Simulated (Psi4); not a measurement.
# C2HS (SMILES [CH]=C=S) at UMP2/pcSseg-2 (density fitting, density fitting for correlation)

What is the vertical electron affinity of C2HS at UMP2/pcSseg-2 (density fitting, density fitting for correlation)? 

Program for the calculation: Psi4 1.11.

2 further runs of the same task are left out: 2 that didn't finish.

### 1 Starting point

The species is C2HS (4 atoms), meant as a doublet with charge 0. SMILES: `[CH]=C=S`. The coordinates come from a GFN2-xTB relaxation.

Bond lengths: C1–C2 1.217 Å, C2–S3 1.627 Å, C1–H4 1.049 Å. Angles: C1–C2–S3 179.6°, C2–C1–H4 178.1°.

### 2 A single-point energy at UMP2/pcSseg-2 (density fitting, density fitting for correlation)

input.json

```json
{
 "schema_name": "qcschema_input",
 "schema_version": 1,
 "molecule": {
  "schema_name": "qcschema_molecule",
  "schema_version": 2,
  "symbols": ["C", "C", "S", "H"],
  "geometry": [-0.62863629, 1.10749289, -0.63604402, 0.38359551, -0.69946323, 0.36507619, 1.72382707, -3.11065928, 1.72254205, -1.47876738, 2.70264851, -1.45157423],
  "molecular_charge": 0,
  "molecular_multiplicity": 2,
  "fix_symmetry": "c1",
  "fix_com": true,
  "fix_orientation": true
 },
 "driver": "energy",
 "model": {
  "method": "mp2",
  "basis": "pcSseg-2"
 },
 "keywords": {
  "reference": "uhf",
  "freeze_core": true,
  "mp2_type": "df"
 }
}
```

On the command line:

```sh
$ psi4 --qcschema input.json -n 1 --memory 1600MB
```

stdout:

```text
[...]
  Running in c1 symmetry.
[...]
  Nuclear repulsion =   71.335602648871827
[...]
  Multiplicity = 2
[...]
  Nalpha       = 15
  Nbeta        = 14
[...]
    Number of basis functions: 129
[...]
   @DF-UHF iter   1:  -473.72035574951587   -7.65227e-01   2.91504e-03 ADIIS/DIIS
[...]
   @DF-UHF iter  19:  -473.80425676997061   -1.14824e-11   8.67433e-09 DIIS
[...]
   @S^2 Observed:                9.124429577E-01
[...]
    Orbital Energies [Eh]
    ---------------------
    Alpha Occupied:
       1A    -92.002077     2A    -11.274705     3A    -11.264674
       4A     -9.000136     5A     -6.695170     6A     -6.680488
       7A     -6.677773     8A     -1.100181     9A     -1.001776
      10A     -0.751752    11A     -0.604993    12A     -0.522212
      13A     -0.494117    14A     -0.408596    15A     -0.365613
    Alpha Virtual:
      16A      0.101139    17A      0.149674    18A      0.157161
      19A      0.175140    20A      0.184146    21A      0.263603
      22A      0.275950    23A      0.278911    24A      0.310933
      25A      0.326879    26A      0.371653    27A      0.408374
[...]
  @DF-UHF Final Energy:  -473.80425676997061
   => Energetics <=
    Nuclear Repulsion Energy =             71.3356026488718271
    One-Electron Energy =                -793.2700312400811526
    Two-Electron Energy =                 248.1301718212387186
    Total Energy =                       -473.8042567699706069
  UHF NO Occupations:
  HONO-2 :   13  A 1.9832261
  HONO-1 :   14  A 1.9408868
[...]
 Multipole Moments:
 ------------------------------------------------------------------------------------
     Multipole            Electronic (a.u.)      Nuclear  (a.u.)        Total (a.u.)
 ------------------------------------------------------------------------------------
 L = 1.  Multiply by 2.5417464519 to convert [e a0] to [Debye]
 Dipole X            :        -24.8450086           24.6322211           -0.2127876
 Dipole Y            :         45.0233939          -44.6197220            0.4036719
 Dipole Z            :        -24.6869924           24.4832916           -0.2037008
 Magnitude           :                                                    0.4997235
[...]
```

The result, in JSON:

```text
{
 "driver": "energy",
 "model": {
  "method": "mp2",
  "basis": "pcSseg-2"
 },
 "success": true,
 "return_result": -474.2301427345106,
 "properties": {
  "calcinfo_nbasis": 129,
  "calcinfo_nmo": 129,
  "calcinfo_nalpha": 15,
  "calcinfo_nbeta": 14,
  "calcinfo_natom": 4,
  "nuclear_repulsion_energy": 71.33560264887183,
  "return_energy": -474.2301427345106,
  "scf_one_electron_energy": -793.2700312400812,
  "scf_two_electron_energy": 248.13017182123872,
  "scf_dipole_moment": [-0.21278758143976262, 0.40367190974905043, -0.20370081371089555],
  "scf_total_energy": -473.8042567699706,
  "scf_iterations": 19,
  "mp2_same_spin_correlation_energy": -0.10665754919338392,
  "mp2_opposite_spin_correlation_energy": -0.3192284153466173,
  "mp2_singles_energy": -1.938054169281227e-25,
  "mp2_doubles_energy": -0.4258859645400012,
  "mp2_correlation_energy": -0.4258859645400012,
  "mp2_total_energy": -474.2301427345106
 }
}
```

Wall time 3.9 s (1 thread of Intel Xeon Platinum 8223CL at 3.00GHz (Skylake/Cascade Lake), shared host); peak memory 0.25 GiB.

### 3 The singlet anion, same level

input.inp

```
memory 1600 mb

molecule geom {
  -1 1
  C     -0.332660     0.586060    -0.336580
  C      0.202990    -0.370140     0.193190
  S      0.912210    -1.646090     0.911530
  H     -0.782530     1.430180    -0.768140
  symmetry c1
  no_reorient
  no_com
}

set globals {
  basis pcSseg-2
  reference uhf
  freeze_core true
  mp2_type df
}

result = energy("mp2")
```

On the command line:

```sh
$ psi4 -i input.inp -o input.out -n 1
```

input.out:

```text
[...]
  Running in c1 symmetry.
[...]
  Nuclear repulsion =   71.335602607953732
[...]
  Multiplicity = 1
[...]
  Nalpha       = 15
  Nbeta        = 15
[...]
    Number of basis functions: 129
[...]
   @DF-UHF iter   1:  -473.73019892534609   -7.75070e-01   3.69430e-03 DIIS/ADIIS
[...]
   @DF-UHF iter  11:  -473.85227793964810   -9.37916e-12   5.57573e-09 DIIS
[...]
   @S^2 Observed:               -8.881784197E-15
[...]
    Orbital Energies [Eh]
    ---------------------
    Alpha Occupied:
       1A    -91.699353     2A    -11.060263     3A    -11.002859
       4A     -8.699880     5A     -6.383574     6A     -6.381401
       7A     -6.381400     8A     -0.847129     9A     -0.718126
      10A     -0.516764    11A     -0.340859    12A     -0.252540
      13A     -0.252529    14A     -0.096542    15A     -0.096526
    Alpha Virtual:
      16A      0.240661    17A      0.350680    18A      0.350830
      19A      0.369359    20A      0.388086    21A      0.476543
      22A      0.479494    23A      0.479561    24A      0.529513
      25A      0.529689    26A      0.586570    27A      0.594519
[...]
  @DF-UHF Final Energy:  -473.85227793964810
   => Energetics <=
    Nuclear Repulsion Energy =             71.3356026079537315
    One-Electron Energy =                -800.9162718532951430
    Two-Electron Energy =                 255.7283913056932647
    Total Energy =                       -473.8522779396481042
  UHF NO Occupations:
  HONO-2 :   13  A 2.0000000
  HONO-1 :   14  A 2.0000000
[...]
 Multipole Moments:
 ------------------------------------------------------------------------------------
     Multipole            Electronic (a.u.)      Nuclear  (a.u.)        Total (a.u.)
 ------------------------------------------------------------------------------------
 L = 1.  Multiply by 2.5417464519 to convert [e a0] to [Debye]
 Dipole X            :        -25.7263152           24.6322210           -1.0940942
 Dipole Y            :         46.6227301          -44.6197219            2.0030081
 Dipole Z            :        -25.5608513           24.4832917           -1.0775596
 Magnitude           :                                                    2.5239292
[...]
```

It took 3.3 s on 1 thread of Intel Xeon Platinum 8223CL at 3.00GHz (Skylake/Cascade Lake), shared host; peak memory 0.25 GiB.

### 4 Outcome

Level: UMP2/pcSseg-2 (density fitting, density fitting for correlation), 7 core orbitals frozen.

| quantity | value |
| --- | --- |
| doublet C2HS: total energy | -474.23014 Eh |
| doublet C2HS: HOMO energy (Hartree–Fock orbitals) (highest over α and β) | -9.15 eV |
| doublet C2HS: LUMO energy (Hartree–Fock orbitals) (lowest over α and β) | -0.15 eV |
| doublet C2HS: correlation energy (7 core orbitals frozen) | -425.9 mEh |
| doublet C2HS: ⟨S²⟩ of the reference determinant | 0.912 |
| singlet anion: total energy | -474.32780 Eh |
| singlet anion: HOMO energy (Hartree–Fock orbitals) | -2.63 eV |
| singlet anion: LUMO energy (Hartree–Fock orbitals) | 6.55 eV |
| singlet anion: HOMO–LUMO gap (to an unbound level, set by the basis) | 9.18 eV |
| singlet anion: correlation energy (7 core orbitals frozen) | -475.5 mEh |
| vertical electron affinity (to the singlet anion) | 2.657 eV |

**Reading.** At fixed nuclei the extra electron is bound by 2.66 eV (256 kJ/mol). ⟨S²⟩ (doublet C2HS) is 0.91 where a pure doublet has 0.75: the reference is spin-contaminated.
